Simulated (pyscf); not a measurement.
Optimised with ωB97X-D3(BJ)/def2-SVP in PySCF.

### Question
For H₃C–N(CH₃)–Al(CH₃)–CH₃ + NH₃ -> H₃C–N(CH₃)–Al(CH₃)–NH₂ + CH₄, a four-centre exchange (singlet surface; Al–C, H–N broken, Al–N, C–H formed), PBE/def2-TZVP gives ΔE‡ = 0.36 eV and ΔE = -0.90 eV (zero: the separated reactants). In which direction and how far do r²SCAN/def2-TZVP, B3LYP-D3(BJ)/def2-TZVP, ωB97M-D3(BJ)/def2-TZVP move these?

### Answer
r²SCAN: ΔE‡ = 0.29 eV, ΔE = -0.98 eV; B3LYP-D3(BJ): ΔE‡ = 0.43 eV, ΔE = -0.99 eV; ωB97M-D3(BJ): ΔE‡ = 0.45 eV, ΔE = -0.95 eV. PBE's barrier lies among them. Its reaction energy lies over all of them, by 0.05 to 0.09 eV. On the reactant side the descent ends in an adduct with a Al–N contact (not fully relaxed), 1.00 eV under the separated species and 1.40 eV under the saddle at ωB97X-D3(BJ)/def2-TZVP. What is counted as formed (Al–N) is already present as a longer contact in the reactant adduct; forming that adduct is a step of its own. At the saddle there is also a short Al–H contact that neither side keeps. H₃C–N(CH₃)–Al(CH₃)–CH₃ lies 0.52 eV over its isomer H₃C–CH₂–CH₂–Al(CH₃)–NH₂ (electronic energy, ωB97M-D3(BJ)/def2-TZVP). One saddle was located; it need not be the lowest between these sides.
